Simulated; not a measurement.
# Molecular dynamics of CHF3O

Input file:

```yaml
crystal:
  periodic: [false, false, false]
  atoms:
    - { symbol: O, position_ang: [-0.284664, 0.210287, 1.033875] }
    - { symbol: C, position_ang: [0.142026, -0.200372, -0.152284] }
    - { symbol: F, position_ang: [-0.900947, -0.250646, -1.024565] }
    - { symbol: F, position_ang: [0.667775, -1.426371, -0.022606] }
    - { symbol: F, position_ang: [1.050056, 0.57928, -0.739248] }
    - { symbol: H, position_ang: [-0.748769, 1.030184, 0.825674] }
basis:
  gaussian: { orbitals: def2-SVP }
hamiltonian:
  xc: { name: BHLYP }
md:
  timestep: 1.0
  n_steps: 150
  ensemble: nvt_langevin
  temperature: 200.0
  initial_velocities: maxwell_boltzmann
  seed: 352900
  friction: 0.01
```

Run as:

```bash
$ dft run input.yaml --threads 1 --pin off --max-ram 2048MiB --backend cpu --events-out ev --progress --plain --runs-dir out
```

It goes on from the last frame of an earlier run, with new velocities.

Output, in part (one step line in 6, the closing report, with atoms numbered from 0):

```
md step     0: t =     0.00 fs  T =   166.7 K  F+E_penalty+E_count = -11237.98530779 eV  E_kin = 0.129260 eV  (24 SCF iters)
md step     6: t =     6.00 fs  T =   169.2 K  F+E_penalty+E_count = -11238.00076059 eV  E_kin = 0.131205 eV  (29 SCF iters)
md step    12: t =    12.00 fs  T =    69.8 K  F+E_penalty+E_count = -11237.94052581 eV  E_kin = 0.054143 eV  (30 SCF iters)
md step    18: t =    18.00 fs  T =   180.6 K  F+E_penalty+E_count = -11238.04107814 eV  E_kin = 0.140081 eV  (29 SCF iters)
md step    24: t =    24.00 fs  T =   195.1 K  F+E_penalty+E_count = -11238.02920323 eV  E_kin = 0.151327 eV  (30 SCF iters)
md step    30: t =    30.00 fs  T =   128.6 K  F+E_penalty+E_count = -11237.96287167 eV  E_kin = 0.099746 eV  (30 SCF iters)
md step    36: t =    36.00 fs  T =   203.3 K  F+E_penalty+E_count = -11237.98056371 eV  E_kin = 0.157650 eV  (31 SCF iters)
md step    42: t =    42.00 fs  T =   283.5 K  F+E_penalty+E_count = -11238.03019622 eV  E_kin = 0.219863 eV  (30 SCF iters)
md step    48: t =    48.00 fs  T =   162.7 K  F+E_penalty+E_count = -11237.90322628 eV  E_kin = 0.126205 eV  (30 SCF iters)
md step    54: t =    54.00 fs  T =   250.8 K  F+E_penalty+E_count = -11237.92566451 eV  E_kin = 0.194546 eV  (30 SCF iters)
md step    60: t =    60.00 fs  T =   349.5 K  F+E_penalty+E_count = -11237.99783776 eV  E_kin = 0.271084 eV  (29 SCF iters)
md step    66: t =    66.00 fs  T =   203.1 K  F+E_penalty+E_count = -11237.90790230 eV  E_kin = 0.157513 eV  (29 SCF iters)
md step    72: t =    72.00 fs  T =   252.4 K  F+E_penalty+E_count = -11237.97136121 eV  E_kin = 0.195745 eV  (30 SCF iters)
md step    78: t =    78.00 fs  T =   209.0 K  F+E_penalty+E_count = -11237.94273079 eV  E_kin = 0.162130 eV  (30 SCF iters)
md step    84: t =    84.00 fs  T =   214.6 K  F+E_penalty+E_count = -11237.93142036 eV  E_kin = 0.166415 eV  (29 SCF iters)
md step    90: t =    90.00 fs  T =   203.2 K  F+E_penalty+E_count = -11237.96876446 eV  E_kin = 0.157571 eV  (30 SCF iters)
md step    96: t =    96.00 fs  T =   314.3 K  F+E_penalty+E_count = -11238.04592156 eV  E_kin = 0.243744 eV  (30 SCF iters)
md step   102: t =   102.00 fs  T =   182.1 K  F+E_penalty+E_count = -11237.95975648 eV  E_kin = 0.141228 eV  (30 SCF iters)
md step   108: t =   108.00 fs  T =   269.9 K  F+E_penalty+E_count = -11237.96173217 eV  E_kin = 0.209305 eV  (29 SCF iters)
md step   114: t =   114.00 fs  T =   238.5 K  F+E_penalty+E_count = -11237.94010092 eV  E_kin = 0.185004 eV  (29 SCF iters)
md step   120: t =   120.00 fs  T =   227.5 K  F+E_penalty+E_count = -11237.90034806 eV  E_kin = 0.176443 eV  (29 SCF iters)
md step   126: t =   126.00 fs  T =   283.2 K  F+E_penalty+E_count = -11237.95584486 eV  E_kin = 0.219633 eV  (29 SCF iters)
md step   132: t =   132.00 fs  T =   291.5 K  F+E_penalty+E_count = -11237.95776549 eV  E_kin = 0.226072 eV  (29 SCF iters)
md step   138: t =   138.00 fs  T =   193.6 K  F+E_penalty+E_count = -11237.90516169 eV  E_kin = 0.150138 eV  (29 SCF iters)
md step   144: t =   144.00 fs  T =   258.3 K  F+E_penalty+E_count = -11237.93906260 eV  E_kin = 0.200339 eV  (29 SCF iters)
md step   150: t =   150.00 fs  T =   300.3 K  F+E_penalty+E_count = -11237.95185460 eV  E_kin = 0.232875 eV  (26 SCF iters)
Total energy: -11237.95193904 eV, -412.9871164022 hartree
Atom 0 at    -0.286682     0.218329     0.885932 Å, force    -0.634512     1.495430     0.586906 eV/Å
Atom 1 at     0.331021     0.004782    -0.279366 Å, force     1.018662    -0.820851     2.007149 eV/Å
Atom 2 at    -0.517676    -0.107950    -1.238254 Å, force    -0.670455     0.069542    -1.556596 eV/Å
Atom 3 at     0.972285    -1.160376    -0.121815 Å, force    -0.208558     0.880432    -0.517997 eV/Å
Atom 4 at     1.232644     0.936281    -0.592928 Å, force    -0.571010    -0.351806     0.060571 eV/Å
Atom 5 at    -0.837638     1.037604     0.948888 Å, force     1.065872    -1.272747    -0.580033 eV/Å
Dipole moment:    -0.321674     0.382991     0.095870 e Å
```

All steps were run. The mean temperature of the second half is 22 % above the set value. A run of 0.15 ps of so small a system gives no equilibrium averages.

The same pairs are bonded in the first frame and the last. Pairs count as bonded within 1.25 times the sum of covalent radii (0.12 Å more for H–H).

Last frame:

```xyz
6
Properties=species:S:1:pos:R:3
O -0.287 0.218 0.886
C 0.331 0.005 -0.279
F -0.518 -0.108 -1.238
F 0.972 -1.160 -0.122
F 1.233 0.936 -0.593
H -0.838 1.038 0.949
```

Time of the run: 4.9 min on 1 thread of Arm Neoverse V2, with other jobs on the host, peak memory 0.14 GiB.
